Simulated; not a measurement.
in.yaml

```yaml
crystal:
  periodic: [false, false, false]
  atoms:
    - {symbol: O, position_ang: [0.000000, 0.000000, -0.604767]}
    - {symbol: Be, position_ang: [0.000000, 0.000000, -1.986467]}
    - {symbol: H, position_ang: [0.000000, 0.000000, 2.591233]}
basis:
  gaussian: {orbitals: 6-31G}
magnetization: {spin_polarized: false, initial_magnetization: 1}
correlation: {method: fci, electrons: outside_noble_gas}
```

```sh
$ dft run in.yaml --threads 1 --pin off --events-out ev --progress --plain --max-ram 2393MiB
```

Log:

```
384 factors; integrals over basis functions are off by at most 1.7e-7 eV
mean field evaluation 1: about -2439.0299 eV, gradient 5.0e1 eV
mean field evaluation 2: about -2439.0300 eV, gradient 5.0e1 eV
mean field evaluation 4: about -2445.3836 eV, gradient 5.0e0 eV
mean field evaluation 8: about -2445.6124 eV, gradient 4.9e-1 eV
mean field evaluation 16: about -2445.6151 eV, gradient 1.5e-6 eV
mean field -2445.61511684 eV, -89.8746978463 hartree, gradient 1.5e-6 eV, S^2 0.750000; 0 other end points of the search recorded, 0 dependent functions left out
mean field evaluation 32: about -2445.5450 eV, gradient 8.5e-1 eV
mean field evaluation 64: about -2436.9219 eV, gradient 1.1e1 eV
mean field evaluation 96: about -2445.7880 eV, gradient 2.8e0 eV
mean field evaluation 128: about -2445.9105 eV, gradient 5.1e-2 eV
unrestricted determinant -2446.77547159 eV, -89.9173400970 hartree, S^2 1.7514
2 core orbitals not correlated: weight in the atoms' cores, before any rotation towards them, 1.000 or more for the frozen orbitals, at most 0.000 for the correlated occupied ones
reference -2445.61511684 eV, -89.8746978463 hartree; 5, 4 occupied and 13, 14 virtual orbitals, 384 factors
state -2450.73934944 eV, -90.0630099211 hartree
Total energy: -2450.73934944 eV, -90.0630099211 hartree
```

Natural occupations: 1.9853 1.9274 1.9239 1.9239 1.0000 0.0692 0.0692 0.0656 0.0138 0.0062 0.0056 0.0056 0.0014 0.0009 0.0009 0.0007 0.0001 0.0000.

Ran on 1 thread of Arm Neoverse V1, shared host: 1.9 min wall, 0.74 GiB peak host memory.
